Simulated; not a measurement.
Input (CCSD(T,full)/cc-pwCVTZ) for C2H+ held to a closed-shell singlet on restricted orbitals; the cation's ground state is a triplet. A basis named .json is the Basis Set Exchange file of that set.

Input:
```yaml
crystal:
  periodic: [false, false, false]
  atoms:
    - {symbol: C, position_ang: [0.76197714, 0.16421155, 0.12929809]}
    - {symbol: C, position_ang: [-0.50086338, -0.15732525, -0.14166660]}
    - {symbol: H, position_ang: [-1.56668253, -0.04131782, 0.07421100]}
basis:
  gaussian:
    orbitals: cc-pwCVTZ.json
total_charge: 1
magnetization: {spin_polarized: false}
correlation: {method: ccsd_t, frozen_orbitals: {C: 0, H: 0}}
```

Output:

```
WARN dft: RAYON_NUM_THREADS=1 ignored (pool sized by the plan → 1); use --threads N
Functional definition: HF
integrals: 0.11 GiB planned
595 factors; integrals over basis functions are off by at most 7.7e-4 eV
mean field: 0.16 GiB planned
mean field evaluation 1: about -2057.7103 eV, gradient 2.4e1 eV
mean field evaluation 2: about -2057.7133 eV, gradient 2.4e1 eV
mean field evaluation 4: about -2059.7152 eV, gradient 4.2e0 eV
mean field evaluation 8: about -2060.4556 eV, gradient 5.7e-1 eV
mean field evaluation 16: about -2060.4635 eV, gradient 1.4e-6 eV
mean field evaluation 32: about -2060.5597 eV, gradient 5.0e-6 eV
mean field evaluation 64: about -2060.4635 eV, gradient 2.1e-2 eV
mean field evaluation 96: about -2060.4610 eV, gradient 2.6e-1 eV
mean field evaluation 128: about -2060.4525 eV, gradient 7.7e-1 eV
mean field evaluation 160: about -2059.8716 eV, gradient 3.0e0 eV
mean field evaluation 192: about -2042.2720 eV, gradient 1.5e1 eV
mean field -2060.55967121 eV, -75.7241712195 hartree, gradient 1.0e-6 eV, S^2 0.000000; 9 other end points of the search recorded, 0 dependent functions left out; unrestricted orbitals would lower it
mean field evaluation 224: about -2062.1173 eV, gradient 2.7e-2 eV
mean field evaluation 256: about -2060.5452 eV, gradient 2.6e0 eV
mean field evaluation 288: about -2060.7023 eV, gradient 1.5e0 eV
mean field evaluation 320: about -2062.0102 eV, gradient 2.0e-4 eV
mean field evaluation 352: about -2062.0942 eV, gradient 1.5e-1 eV
mean field evaluation 384: about -2060.4635 eV, gradient 1.1e-3 eV
mean field evaluation 416: about -2062.0770 eV, gradient 2.5e0 eV
mean field evaluation 448: about -2060.1008 eV, gradient 2.8e0 eV
mean field evaluation 480: about -2060.5031 eV, gradient 1.0e0 eV
determinant -2060.55967121 eV, -75.7241712195 hartree, with singles and doubles -2070.11490766 eV, -76.0753196822 hartree
determinant -2060.46350283 eV, -75.7206370968 hartree, with singles and doubles -2070.35660308 eV, -76.0842018249 hartree
determinant -2060.55967121 eV, -75.7241712195 hartree, with singles and doubles -2070.06411258 eV, -76.0734529975 hartree
determinant -2060.46350283 eV, -75.7206370968 hartree, with singles and doubles -2070.41893540 eV, -76.0864924958 hartree
mean field evaluation 512: about -2060.4617 eV, gradient 3.3e-2 eV
unrestricted determinant -2062.11733522 eV, -75.7814143159 hartree, S^2 1.2499
reference -2060.46350283 eV, -75.7206370968 hartree; 6, 6 occupied and 94, 94 virtual orbitals, 595 factors
second order -8.56885169 eV of doubles, -0.00000000 eV of singles
coupled cluster: 0.26 GiB planned
cycle   1  -9.95543315 eV  change   -5.8e-7 eV  update   2.9e-6
coupled cluster: 0.27 GiB planned
perturbative correction -0.74835095 eV, -0.0275013902 hartree
Total energy: -2071.16728694 eV, -76.1139939073 hartree
```

The reference taken (-75.720637 hartree) is a saddle point of restricted Hartree–Fock. Its T1 diagnostic is 0.147 and its largest single amplitude 0.50, far outside the single-reference range, so this CCSD(T) energy is not reliable. The restricted minimum (-75.724171 hartree, T1 0.015) gives a CCSD(T) energy of -76.086572 hartree.
